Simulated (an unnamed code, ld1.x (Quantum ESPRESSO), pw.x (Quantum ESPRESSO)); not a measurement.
**From atom to crystal: ultrasoft potential for bismuth (Bi)**

bismuth, ultrasoft, made with ld1.x (Quantum ESPRESSO) 7.5 (LDA (PW92), scalar-relativistic). Core [Kr] 4d10 4f14, reference 5s2 5p6 5d10 6s2 6p3. Waves: 5s (bound): rcut 1.45, rcutus 1.55 bohr; 6s (bound): rcut 1.45, rcutus 1.55 bohr; 5p (bound): rcut 1.30, rcutus 1.70 bohr; 6p (bound): rcut 1.30, rcutus 1.70 bohr; 5d (bound): rcut 1.40, rcutus 1.60 bohr; 5d channel at -0.25 Ry: rcut 1.40, rcutus 1.60 bohr. Local part: all-electron potential smoothed inside 1.25 bohr (lloc = -1). Core correction: a·sin(br)/r model core inside 1.20 bohr. Augmentation charge: PSQ, radius 1.40 bohr.

Crystal test: bcc Bi in pw.x 7.5, no spin, 12³ k-points, Fermi–Dirac smearing 0.01 Ry, cutoffs 110/880 Ry. The lattice is a test structure that the element need not adopt, and mesh and smearing are coarse.

pw.x input:

```
&control
  calculation='scf', prefix='x', pseudo_dir='./', outdir='./tmp', tstress=.true., disk_io='low'
/
&system
  ibrav=0, nat=1, ntyp=1, ecutwfc=110, ecutrho=880, nbnd=20,
  occupations='smearing', smearing='fd', degauss=0.01
/
&electrons
  conv_thr=1e-09, mixing_beta=0.4, electron_maxstep=70
/
ATOMIC_SPECIES
Bi 1.0 Bi.UPF
CELL_PARAMETERS angstrom
  -1.94376708 1.94376708 1.94376708
  1.94376708 -1.94376708 1.94376708
  1.94376708 1.94376708 -1.94376708
ATOMIC_POSITIONS crystal
Bi 0.0000 0.0000 0.0000
K_POINTS automatic
12 12 12 0 0 0
```

```bash
pw.x < Bi.scf.in > Bi.scf.out
```

Q: How does the run end?

A: Failed (cdiaghg: S matrix not positive definite). The atomic test gives a lowest overlap eigenvalue of -0.14 in the p channel. The ghost test of this file was not conclusive. Its overlap operator is not positive definite. The log shows:

```
Message from routine setup:
     using ibrav=0 with symmetry is DISCOURAGED, use correct ibrav instead
     lattice parameter (alat)  =       6.3621  a.u.
     unit-cell volume          =     198.2391 (a.u.)^3
     number of electrons       =        23.00
     number of Kohn-Sham states=           20
     kinetic-energy cutoff     =     110.0000  Ry
     charge density cutoff     =     880.0000  Ry
     scf convergence threshold =      1.0E-09
     Exchange-correlation= PW
     number of k points=    72  Fermi-Dirac smearing, width (Ry)=  0.0100
     iteration #  1     ecut=   110.00 Ry     beta= 0.40
     Error in routine cdiaghg (72):
     S matrix not positive definite
```
